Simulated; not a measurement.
C3H6O, SMILES `CCC=O` (C–C–C–O torsion 124°) (charge 0, multiplicity 1).

Z-matrix (Å, degrees):
```
C
H 1 1.0903
H 1 1.0966 2 108.12
C 1 1.5043 2 108.75 3 116.05
O 4 1.2033 1 125.19 2 -0.27
H 4 1.1136 5 120.27 1 -179.43
C 1 1.5324 2 111.86 3 -120.37
H 7 1.0900 1 110.64 2 62.08
H 7 1.0910 8 108.04 1 121.68
H 7 1.0921 8 107.79 9 116.46
```
Charge 0, spin multiplicity 1.

Frozen-core energies in 6-31g from the program at a geometry from B3LYP-D3(BJ)/def2-TZVP; the HF reference has <S^2> = 0.00 and the T1 diagnostic is 0.012.

| level | energy (Ha) |
|---|---|
| HF | -191.86059 |
| MP2 | -192.25617 |
| CCSD | -192.28916 |
| CCSD(T) | -192.30022 |

Q: Estimate the energies of CCSDT and CCSDT(Q), and give each level's difference from CCSDT(Q).

A: 
| level | energy (Ha) | difference from CCSDT(Q) (mHa) |
|---|---|---|
| MP2 | -192.25617 | 45.91 |
| CCSD | -192.28916 | 12.91 |
| CCSD(T) | -192.30022 | 1.85 |
| CCSDT | -192.30094 | 1.14 |
| CCSDT(Q) | -192.30207 | 0.00 |
